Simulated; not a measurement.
in.yaml

```yaml
crystal:
  periodic: [false, false, false]
  atoms:
    - {symbol: Al, position_ang: [0.000000, 0.000000, 0.000000]}
    - {symbol: Al, position_ang: [0.000000, 0.000000, 2.508600]}
basis:
  gaussian: {orbitals: def2-SVPD}
total_charge: 1
magnetization: {spin_polarized: false, initial_magnetization: 3}
correlation: {method: bccd, electrons: outside_noble_gas}
```

```sh
$ dft run in.yaml --threads 1 --pin off --events-out ev --progress --plain --max-ram 2393MiB
```

Task: Roughly how long does this take on 1 thread of Arm Neoverse N1, shared host, and how much host memory?

Result: 5.5 s wall and 0.17 GiB.

```
424 factors; integrals over basis functions are off by at most 9.9e-4 eV
mean field evaluation 1: about -13151.2847 eV, gradient 3.9e0 eV
mean field evaluation 2: about -13151.3291 eV, gradient 3.9e0 eV
mean field evaluation 4: about -13151.4541 eV, gradient 4.2e-1 eV
mean field evaluation 8: about -13151.4571 eV, gradient 4.0e-3 eV
mean field evaluation 16: about -13151.5464 eV, gradient 6.7e-1 eV
mean field evaluation 32: about -13152.4764 eV, gradient 5.3e-4 eV
mean field evaluation 64: about -13151.4560 eV, gradient 2.8e-1 eV
mean field evaluation 96: about -13151.5508 eV, gradient 4.3e0 eV
mean field evaluation 128: about -13148.9474 eV, gradient 6.6e0 eV
mean field evaluation 160: about -13149.8602 eV, gradient 1.1e0 eV
mean field evaluation 192: about -13149.5270 eV, gradient 5.2e0 eV
mean field evaluation 224: about -13150.0162 eV, gradient 1.6e-2 eV
mean field evaluation 256: about -13149.8880 eV, gradient 2.8e-2 eV
mean field evaluation 288: about -13152.4638 eV, gradient 7.0e-1 eV
mean field evaluation 320: about -13149.8880 eV, gradient 6.0e-3 eV
mean field -13152.47640309 eV, -483.3445927450 hartree, gradient 1.0e-6 eV, S^2 3.750000; 15 other end points of the search recorded, 0 dependent functions left out
mean field evaluation 352: about -13151.4213 eV, gradient 4.0e0 eV
mean field evaluation 384: about -13152.5062 eV, gradient 2.6e-1 eV
mean field evaluation 416: about -13152.5072 eV, gradient 2.3e-1 eV
determinant -13152.47640309 eV, -483.3445927450 hartree, with singles and doubles -13154.28232608 eV, -483.4109591907 hartree
determinant -13151.45714716 eV, -483.3071357803 hartree, with singles and doubles -13153.90155990 eV, -483.3969662916 hartree
determinant -13150.01625970 eV, -483.2541841427 hartree, with singles and doubles -13151.99187067 eV, -483.3267865069 hartree
determinant -13149.88798882 eV, -483.2494702749 hartree, with singles and doubles -13151.96042921 eV, -483.3256310543 hartree
determinant -13152.47640309 eV, -483.3445927450 hartree, with singles and doubles -13154.28982743 eV, -483.4112348601 hartree
determinant -13151.45714716 eV, -483.3071357803 hartree, with singles and doubles -13153.88012087 eV, -483.3961784218 hartree
10 core orbitals not correlated: weight in the atoms' cores, before any rotation towards them, 1.000 or more for the frozen orbitals, at most 0.000 for the correlated occupied ones
reference -13152.47640309 eV, -483.3445927450 hartree; 4, 1 occupied and 34, 37 virtual orbitals, 424 factors
second order -1.29536842 eV of doubles, -0.02243995 eV of singles
cycle   1  -1.81362296 eV  change   -2.0e-4 eV  update   4.4e-3
cycle   2  -1.81134286 eV  change    2.3e-3 eV  update   1.6e-3
cycle   3  -1.81120998 eV  change    1.3e-4 eV  update   6.3e-4
cycle   4  -1.81155513 eV  change   -3.5e-4 eV  update   2.1e-4
cycle   5  -1.81162953 eV  change   -7.4e-5 eV  update   6.3e-5
cycle   6  -1.81164201 eV  change   -1.2e-5 eV  update   1.9e-5
cycle   7  -1.81164518 eV  change   -3.2e-6 eV  update   5.8e-6
Total energy: -13154.28804827 eV, -483.4111694774 hartree
```
